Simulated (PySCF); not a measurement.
Gas-phase reaction: 3 C₄H₈ (1-butene) + 4 CH₄ → 4 C₄H₁₀ (isobutane)

Computed with PySCF and rigid-rotor harmonic-oscillator thermochemistry at 1 bar. 'Table' is the NASA 1993 thermochemical table (part measured, part estimated). S°(298 K) at PBE0/def2-TZVP differs from the NASA 1993 table for C₄H₈ (1-butene) (-15 J/mol/K); whether the harmonic model or the table's entry is off was not settled. † marks an energy on the PBE0/def2-TZVP geometry and frequencies; other levels use their own. CCSD(T) freezes the core. 6-31G* has spherical d functions here. All species are closed-shell singlets. B3LYP is the form with VWN-RPA correlation. CCSD(T) isn't extrapolated to the basis-set limit. The harmonic model lacks anharmonicity and excited electronic states, which grow with temperature; levels with a mode under 35 cm⁻¹ are left out. Internal rotation in C₄H₈ (1-butene), C₄H₁₀ (isobutane) is treated as a harmonic vibration of one conformer, which makes the entropy rough.

log10 K (1 bar standard state):

| T (K) | table | B3LYP/6-31G* | BLYP/def2-TZVP† | CCSD(T)/def2-SVP† | HF/6-31G* | HF/def2-TZVP† |
|---|---|---|---|---|---|---|
| 500 | -0.4 | 0.2 | -10.7 | 4.8 | -0.7 | -5.4 |
| 800 | -9.6 | -8.7 | -15.5 | -5.7 | -9.4 | -12.1 |
| 1000 | -12.5 | -11.6 | -16.9 | -9.2 | -12.2 | -14.3 |
| 1200 | -14.4 | -13.4 | -17.8 | -11.4 | -14.0 | -15.6 |
| 2000 | -18.1 | -16.7 | -19.3 | -15.4 | -17.3 | -18.0 |
Ten kJ in ΔG° is worth 1.04 decades in K at 500 K and 0.26 at 2000 K.
